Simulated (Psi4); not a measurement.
**UCCSD(T)/def2-SVP (sweep point 3) run of C2H5 (SMILES [CH2]C)**

Aim: the vertical electron affinity of C2H5 at UCCSD(T)/def2-SVP (sweep point 3), from 2 runs. The job is set up through a Python script.

The calculation is run with Psi4 1.11.

4 further runs of the same task are left out: 4 set aside as unsound or not needed.

**1. The structure to begin with**

The species is C2H5 (7 atoms), meant as a doublet with charge 0. As SMILES, `[CH2]C`. The coordinates come from a GFN2-xTB relaxation.

Bond lengths: C1–C2 1.471 Å, C1–H3 1.072 Å, C1–H4 1.072 Å, C2–H5 1.090 Å, C2–H6 1.099 Å, C2–H7 1.090 Å. Angles: C1–C2–H5 111.2°, C1–C2–H6 111.3°, C1–C2–H7 111.2°, C2–C1–H3 120.6°, C2–C1–H4 120.5°, H5–C2–H6 106.7°, H5–C2–H7 109.4°, H6–C2–H7 106.7°, H3–C1–H4 118.5°.

**2. The energy at UCCSD(T)/def2-SVP (sweep point 3)**

File run.py:

```python
import psi4

psi4.set_memory('1600 MB')
psi4.set_num_threads(1)
psi4.core.set_output_file('output.dat', False)

geom = psi4.geometry("""
0 2
C     -0.125610    -0.841030     0.088540
C      0.094360     0.600370    -0.103760
H     -1.119430    -1.242830     0.109160
H      0.692990    -1.489470     0.330600
H      1.075180     0.795660    -0.537040
H      0.058050     1.141370     0.852740
H     -0.675560     1.035940    -0.740230
symmetry c1
""")

options = {'basis': 'def2-SVP', 'reference': 'uhf', 'puream': True, 'scf_type': 'pk', 'num_frozen_docc': 2, 'd_convergence': 0.0001, 'e_convergence': 0.0001, 'maxiter': 150}
psi4.set_options(options)

e, wfn = psi4.energy('ccsd(t)', molecule=geom, return_wfn=True)
print(f'total energy {e:.8f} hartree = {e * 27.211386:.5f} eV')
for k, v in sorted(psi4.core.scalar_variables().items()):
    print(f'{k:45s} {v:18.10f}')
```

The run is started by

```console
$ python run.py
```

output.dat:

```text
[...]
  Running in c1 symmetry.
[...]
  Nuclear repulsion =   37.277396640295215
[...]
  Multiplicity = 2
[...]
  Nalpha       = 9
  Nbeta        = 8
[...]
    Number of basis functions: 53
[...]
   @UHF iter   1:   -78.46791427095714   -5.68992e-01   5.80436e-03 ADIIS/DIIS
[...]
   @UHF iter   6:   -78.54254581826137   -2.44900e-05   3.62234e-05 DIIS
[...]
   @S^2 Observed:                7.618717073E-01
[...]
    Orbital Energies [Eh]
    ---------------------
    Alpha Occupied:
       1A    -11.227654     2A    -11.220877     3A     -1.024872
       4A     -0.830048     5A     -0.624211     6A     -0.578436
       7A     -0.546316     8A     -0.505893     9A     -0.348724
    Alpha Virtual:
      10A      0.190537    11A      0.227055    12A      0.241406
      13A      0.269668    14A      0.300437    15A      0.421747
      16A      0.599667    17A      0.599882    18A      0.645146
      19A      0.668075    20A      0.703555    21A      0.839007
      22A      0.863526    23A      0.879076    24A      0.923753
      25A      0.926205    26A      0.956769    27A      0.959395
[...]
  @UHF Final Energy:   -78.54254581826137
   => Energetics <=
    Nuclear Repulsion Energy =             37.2773966402952155
    One-Electron Energy =                -178.3488535195969007
    Two-Electron Energy =                  62.5289110610403043
    Total Energy =                        -78.5425458182613738
  UHF NO Occupations:
  HONO-2 :    7  A 1.9991341
  HONO-1 :    8  A 1.9964807
[...]
 Multipole Moments:
 ------------------------------------------------------------------------------------
     Multipole            Electronic (a.u.)      Nuclear  (a.u.)        Total (a.u.)
 ------------------------------------------------------------------------------------
 L = 1.  Multiply by 2.5417464519 to convert [e a0] to [Debye]
 Dipole X            :         -0.0800262            0.0847273            0.0047011
 Dipole Y            :         -0.5901992            0.6526224            0.0624231
 Dipole Z            :         -0.0091460            0.0412809            0.0321349
 Magnitude           :                                                    0.0703662
[...]
      * MP2 total energy                      =  -78.809653894348500
[...]
      * CCSD total energy                     =  -78.845231236533209
[...]
      * CCSD(T) total energy                     =  -78.852403785746020
```

Wall time 7.8 s (1 thread of Intel Xeon Gold 6455B (Sapphire Rapids), shared host); peak memory 0.27 GiB.

**3. The singlet anion at the same level**

File job.py:

```python
import psi4

psi4.set_memory(1600000000)
psi4.set_num_threads(1)
psi4.core.set_output_file('run.log', False)

geom = psi4.geometry("""
-1 1
C     -0.125610    -0.841030     0.088540
C      0.094360     0.600370    -0.103760
H     -1.119430    -1.242830     0.109160
H      0.692990    -1.489470     0.330600
H      1.075180     0.795660    -0.537040
H      0.058050     1.141370     0.852740
H     -0.675560     1.035940    -0.740230
symmetry c1
""")

psi4.set_options({
    'puream': True,
    'scf_type': 'pk',
    'num_frozen_docc': 2,
    'd_convergence': 0.0001,
    'e_convergence': 0.0001,
})

result, w = psi4.energy('ccsd(t)/def2-SVP', molecule=geom, return_wfn=True)
print(f'total energy {result:.8f} hartree = {result * 27.211386:.5f} eV')
```

The run is started by

```console
$ python job.py
```

run.log:

```text
[...]
  Running in c1 symmetry.
[...]
  Nuclear repulsion =   37.277396640295215
[...]
  Multiplicity = 1
[...]
  Nalpha       = 9
  Nbeta        = 9
[...]
    Number of basis functions: 53
[...]
   @RHF iter   1:   -78.25577222772340   -3.56849e-01   1.03392e-02 DIIS/ADIIS
[...]
   @RHF iter   5:   -78.43894513657040   -2.20468e-05   1.97977e-05 DIIS
[...]
    Orbital Energies [Eh]
    ---------------------
    Doubly Occupied:
       1A    -10.985773     2A    -10.863604     3A     -0.729524
       4A     -0.516187     5A     -0.346719     6A     -0.315267
       7A     -0.247641     8A     -0.219216     9A      0.044218
[...]
  @RHF Final Energy:   -78.43894513657040
   => Energetics <=
    Nuclear Repulsion Energy =             37.2773966402952155
    One-Electron Energy =                -183.0726828726930080
    Two-Electron Energy =                  67.3563410958273892
    Total Energy =                        -78.4389451365703962
[...]
 Multipole Moments:
 ------------------------------------------------------------------------------------
     Multipole            Electronic (a.u.)      Nuclear  (a.u.)        Total (a.u.)
 ------------------------------------------------------------------------------------
 L = 1.  Multiply by 2.5417464519 to convert [e a0] to [Debye]
 Dipole X            :          0.0561899            0.0847273            0.1409172
 Dipole Y            :          0.2968037            0.6526224            0.9494261
 Dipole Z            :         -0.1431593            0.0412809           -0.1018784
 Magnitude           :                                                    0.9652185
[...]
      * MP2 total energy                      =  -78.742828131679289
[...]
      * CCSD total energy                     =  -78.774728052600210
[...]
      * CCSD(T) total energy                  =  -78.783446537624016
```

On the terminal:

```text
total energy -78.78344654 hartree = -2143.80677 eV
```

Run time: 5.4 s. Hardware: 1 thread of Intel Xeon Gold 6455B (Sapphire Rapids), shared host; peak memory 0.24 GiB.

**4. What came out**

Level: UCCSD(T)/def2-SVP (sweep point 3), 2 core orbitals frozen.

| quantity | value |
| --- | --- |
| doublet C2H5: total energy | -78.85240 Eh |
| doublet C2H5: HOMO energy (Hartree–Fock orbitals) (highest over α and β) | -9.49 eV |
| doublet C2H5: LUMO energy (Hartree–Fock orbitals) (lowest over α and β) | 4.16 eV |
| doublet C2H5: correlation energy (2 core orbitals frozen) | -309.9 mEh |
| doublet C2H5: (T) correction | -7.17 mEh |
| doublet C2H5: ⟨S²⟩ of the reference determinant | 0.762 |
| doublet C2H5: T1 diagnostic | 0.012 |
| singlet anion: total energy | -78.78345 Eh |
| singlet anion: HOMO energy (Hartree–Fock orbitals) | 1.20 eV |
| singlet anion: LUMO energy (Hartree–Fock orbitals) | 10.53 eV |
| singlet anion: HOMO–LUMO gap (to an unbound level, set by the basis) | 9.33 eV |
| singlet anion: correlation energy (2 core orbitals frozen) | -344.5 mEh |
| singlet anion: (T) correction | -8.72 mEh |
| singlet anion: T1 diagnostic | 0.008 |
| vertical electron affinity (to the singlet anion) | -1.876 eV |

The anion lies 1.88 eV (43 kcal/mol) above the neutral: the electron isn't bound at this level, and such a value depends on the basis. Without diffuse functions anions come out too high. The triples (doublet C2H5) make up 2.3 % of the correlation energy. The triples (singlet anion) make up 2.5 % of the correlation energy. The HOMO (singlet anion) lies at positive energy, 1.20 eV: the electron is unbound at this level or held by a compact basis; values depend on the basis.
